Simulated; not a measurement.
**U-wB97M-V/3-21G run of SiH3 (silyl radical)**

Aim: the energy change on altering one bond length of SiH3 (silyl radical) at U-wB97M-V/3-21G, from 2 runs. 

The calculation is run with an electronic-structure code.

53 further runs of the same task are left out: 53 set aside as unsound or not needed.

### 1 The system as given

The species is SiH3 (4 atoms), meant as a doublet with charge 0. As SMILES, `[SiH3]`. The coordinates come from a PBE0-D4/def2-TZVP relaxation.

Bond lengths: Si1–H2 1.486 Å, Si1–H3 1.486 Å, Si1–H4 1.486 Å. Angles: H2–Si1–H3 111.2°, H2–Si1–H4 111.2°, H3–Si1–H4 111.2°.

### 2 A single-point energy at U-wB97M-V/3-21G

Input file run.yaml:

```yaml
crystal:
  periodic: [false, false, false]
  atoms:
    - symbol: Si
      position_ang: [0.293780, -0.026900, -0.164030]
    - symbol: H
      position_ang: [0.559150, 0.665300, 1.123900]
    - symbol: H
      position_ang: [-0.224040, -1.401650, 0.060130]
    - symbol: H
      position_ang: [-0.628890, 0.763250, -1.019990]
basis:
  gaussian:
    orbitals: 3-21G.json
total_charge: 0
magnetization:
  spin_polarized: true
  initial_magnetization: 1
hamiltonian:
  xc: {name: wB97M-V}
accuracy: high
```

The basis set 3-21G is read from a file made from the Basis Set Exchange's data (not shown).

Started as:

```sh
$ dft run run.yaml --threads 1 --pin off --max-ram 3480MiB --events-out events.jsonl --progress --plain --runs-dir runs
```

Log:

```text
Warning: RAYON_NUM_THREADS=1 ignored (pool sized by the plan → 1); use --threads N
Functional definition: wB97M-V
  name "wB97M-V"
  parameter omega = 0.3/bohr
  parameter cx = 0.15
  parameter cx01 = 1.007
  parameter cx10 = 0.259
  parameter css00 = 0.443
  parameter css04 = -1.437
  parameter css10 = -4.535
  parameter css20 = -3.390
  parameter css43 = 4.278
  parameter cos00 = 1.000
  parameter cos10 = 1.358
  parameter cos20 = 2.924
  parameter cos21 = -8.812
  parameter cos60 = -1.390
  parameter cos61 = 9.142
  parameter b = 6.0
  parameter c = 0.01
  gx(w, u) = 1 - cx + cx01*u + cx10*w
  gss(w, u) = css00 + css04*u^4 + css10*w + css20*w^2 + css43*w^4*u^3
  gos(w, u) = cos00 + cos10*w + (cos20 + cos21*u)*w^2 + (cos60 + cos61*u)*w^6
  exchange = spin_sum(e_x_unif_sr(omega)*gx(b97_w, b97_u_x)) + cx*exact_x_sr(omega) + exact_x_lr(omega)
  correlation = spin_sum(e_c_pw_mod_same_spin*gss(b97_w, b97_u_same))
      + integral(e_c_pw_mod_opposite_spin*gos(b97_w_opposite, b97_u_opposite)) + vv10(b, c)
377 factors; integrals over basis functions are off by at most 3.0e-9 eV
158 factors; integrals over basis functions are off by at most 1.7e-9 eV
mean field evaluation 1: about -7881.4386 eV, gradient 2.9e0 eV
mean field evaluation 2: about -7881.5258 eV, gradient 7.7e-1 eV
mean field evaluation 4: about -7881.5360 eV, gradient 9.0e-2 eV
mean field evaluation 8: about -7881.5311 eV, gradient 4.8e-3 eV
mean field evaluation 16: about -7881.5311 eV, gradient 1.8e-7 eV
mean field -7881.53111975 eV, -289.6409263571 hartree, gradient 3.2e-8 eV, S^2 0.750548; 0 other end points of the search recorded, 0 dependent functions left out
reference -7881.53112272 eV, -289.6409264663 hartree; 9, 8 occupied and 10, 11 virtual orbitals, 377 factors
Total energy: -7881.53112272 eV, -289.6409264663 hartree
```

It took 12 s on 1 thread of Arm Neoverse V1, shared host; peak memory 0.36 GiB.

### 3 The distorted shape

Input file input.yaml:

```yaml
crystal:
  periodic: [false, false, false]
  atoms:
    - {symbol: Si, position_ang: [0.227429, -0.199971, -0.486052]}
    - {symbol: H, position_ang: [0.559150, 0.665300, 1.123900]}
    - {symbol: H, position_ang: [-0.290391, -1.574721, -0.261892]}
    - {symbol: H, position_ang: [-0.695241, 0.590179, -1.342012]}
basis:
  gaussian:
    orbitals: 3-21G.json
magnetization:
  spin_polarized: true
  initial_magnetization: 1
hamiltonian:
  xc: {name: wB97M-V}
accuracy: high
```

The basis set 3-21G is read from a file made from the Basis Set Exchange's data (not shown).

Started as:

```sh
$ dft run input.yaml --threads 1 --pin off --max-ram 3480MiB --events-out events.jsonl --progress --plain --runs-dir runs
```

Log, shortened:

```text
Warning: RAYON_NUM_THREADS=1 ignored (pool sized by the plan → 1); use --threads N
Functional definition: wB97M-V
  name "wB97M-V"
[...]
  gx(w, u) = 1 - cx + cx01*u + cx10*w
  gss(w, u) = css00 + css04*u^4 + css10*w + css20*w^2 + css43*w^4*u^3
  gos(w, u) = cos00 + cos10*w + (cos20 + cos21*u)*w^2 + (cos60 + cos61*u)*w^6
[...]
      + integral(e_c_pw_mod_opposite_spin*gos(b97_w_opposite, b97_u_opposite)) + vv10(b, c)
376 factors; integrals over basis functions are off by at most 2.8e-9 eV
157 factors; integrals over basis functions are off by at most 1.5e-9 eV
[...]
mean field -7880.83228630 eV, -289.6152447014 hartree, gradient 1.5e-8 eV, S^2 0.750403; 0 other end points of the search recorded, 0 dependent functions left out
reference -7880.83228929 eV, -289.6152448113 hartree; 9, 8 occupied and 10, 11 virtual orbitals, 376 factors
Total energy: -7880.83228929 eV, -289.6152448113 hartree
```

Run time: 14 s. Hardware: 1 thread of Arm Neoverse V1, shared host; peak memory 0.36 GiB.

### 4 What came out

At U-wB97M-V/3-21G:

```
                                                          quantity          value
                                         first shape: total energy  -289.64093 Eh
                                                 first shape: ⟨S²⟩          0.751
                                     distorted shape: total energy  -289.61524 Eh
                                             distorted shape: ⟨S²⟩          0.750
energy change with the Si1–H2 bond stretched from 1.486 to 1.858 Å       0.699 eV
```

In words: With the Si1–H2 bond stretched from 1.486 to 1.858 Å the energy rises by 0.70 eV (16.1 kcal/mol). The first shape isn't relaxed at this level, so the change isn't measured from a minimum.
